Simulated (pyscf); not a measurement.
# Hydrogen abstraction: H₃C–O–O• + H₃C–CH₃ → H₃C–O–OH + •H₂C–CH₃

Gas phase, doublet surface, charge 0. Bonds broken: C7–H9. Bonds formed: O3–H9. Structures and frequencies: ωB97X-D3(BJ)/def2-SVP in PySCF.

Transition state (Å):

```xyz
14

C     -2.4553    -0.1095    -0.8357
O     -2.2914    -0.4104     0.5337
O     -1.0388    -0.9652     0.7164
H     -3.4900     0.2487    -0.9419
H     -2.3031    -1.0063    -1.4592
H     -1.7567     0.6840    -1.1592
C      0.3791     1.0619     1.1977
C      1.4035     1.1276     0.0972
H     -0.3709    -0.0694     0.9965
H      0.7650     0.8920     2.2126
H     -0.4217     1.8150     1.1702
H      2.0746     0.2545     0.1162
H      2.0359     2.0286     0.2022
H      0.9311     1.1724    -0.8966
```

One imaginary mode, 2018i cm⁻¹; descent along it reached the two sides named.

```json
[
 {"bond": "C7–H9", "change": "breaks", "reactant side (Å)": "1.101", "saddle": "1.372", "product side": "2.194"},
 {"bond": "O3–H9", "change": "forms", "reactant side (Å)": "2.572", "saddle": "1.152", "product side": "0.975"}
]
```

Electronic energies relative to the separated reactants (kJ/mol):

```tsv
level	barrier	reaction energy
ωB97X-D3(BJ)/def2-TZVP	109.6	+93.5
PBE/def2-TZVP	74.7	+90.7
r²SCAN/def2-TZVP	77.5	+78.5
B3LYP-D3(BJ)/def2-TZVP	90.7	+86.3
PBE0-D3(BJ)/def2-TZVP	90.2	+85.9
M06-2X/def2-TZVP	99.6	+77.5
ωB97M-D3(BJ)/def2-TZVP	106.5	+84.6
HF/def2-TZVP	176.2	+86.6
```

With ωB97M-D3(BJ)/def2-TZVP energies and thermal terms (ideal gas, 1 atm, RRHO with modes under 100 cm⁻¹ raised to 100, one conformer, R ln 2 for chirality counted on the product side but not for the saddle, though it is chiral too, so ΔG‡ is slightly high), in kJ/mol:

```csv
T (K),ΔH‡,ΔG‡,ΔH,ΔG
298,92.3,132.2,+77.5,+66.5
600,96.5,171.1,+80.9,+53.8
900,101.4,207.3,+82.8,+39.8
1200,105.8,242.0,+83.8,+25.3
```

At PBE, r²SCAN the saddle lies under the separated products, which points to a path from their complex (located at ωB97X-D3(BJ) alone), and parting the products costs more than the saddle. H₃C–O–O• lies 205.7 kJ/mol over its isomer HO–CH•–OH, and others may lie lower still (electronic energy, ωB97M-D3(BJ)). H₃C–O–OH lies 266.1 kJ/mol over its isomer HO–CH₂–OH, and others may lie lower still (electronic energy, ωB97M-D3(BJ)). This is the saddle that the search found; another between the same sides may lie lower. The angle at the transferred H is 174°.
